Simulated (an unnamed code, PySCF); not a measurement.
Molecule: sum formula H$_{5}$SiN$_{2}$O, charge 0, multiplicity 2. It need not be the lowest isomer of its formula. SMILES: N[Si](O)N
Geometry from a B3LYP-D3(BJ)/def2-TZVP (unnamed code) optimisation:
```
Si
O 1 1.6667
H 2 0.9604 1 116.13
N 1 1.7161 2 101.70 3 -163.11
H 4 1.0074 1 120.04 2 -176.06
H 4 1.0080 5 112.16 1 149.33
N 1 1.7163 2 119.08 3 81.51
H 7 1.0060 1 121.88 2 -88.83
H 7 1.0109 8 112.49 1 -157.60
```
Charge 0, spin multiplicity 2.


Property: enthalpy of formation at 298 K (from the atomisation energy, B3LYP-D3(BJ)/def2-TZVP harmonic zero-point and thermal terms from PySCF, and the atoms' enthalpies of formation in the G2/97 table, which holds older values for B and Si; no spin-orbit terms, and no core term in the frozen-core levels), in eV. Valence correlation only, unless marked. UHF or UKS for open shells. No spin-orbit coupling. Non-relativistic. The coupled-cluster limit lacks core correlation, which all-electron functionals hold. CBS(X,Y): correlation extrapolated as X^-3; Hartree-Fock from the larger set.

| level | program | enthalpy of formation at 298 K (eV) | minus last row |
|---|---|---|---|
| PBE0-D4/def2-TZVP | unnamed code + dftd4 | -2.99 | 0.38 |
| BHLYP/def2-TZVPD | unnamed code | -1.87 | 1.50 |
| wB97M-V/def2-TZVPD | unnamed code | -3.38 | -0.01 |
| B2PLYP-D3(BJ)/def2-TZVPD | unnamed code + dftd3 | -3.01 | 0.36 |
| B2PLYP-D4/def2-TZVPD | unnamed code + dftd4 | -2.98 | 0.39 |
| MP2/STO-3G | unnamed code | 4.77 | 8.14 |
| SCS-MP2/6-31G* | unnamed code | 1.10 | 4.47 |
| CCSD(T)/6-31G* | unnamed code | 1.57 | 4.94 |
| CCSD(T)/cc-pwCVTZ | unnamed code | -2.13 | 1.24 |
| CCSD(T)/CBS(cc-pV(T+d)Z,cc-pV(Q+d)Z) | unnamed code | -3.37 | 0.00 |
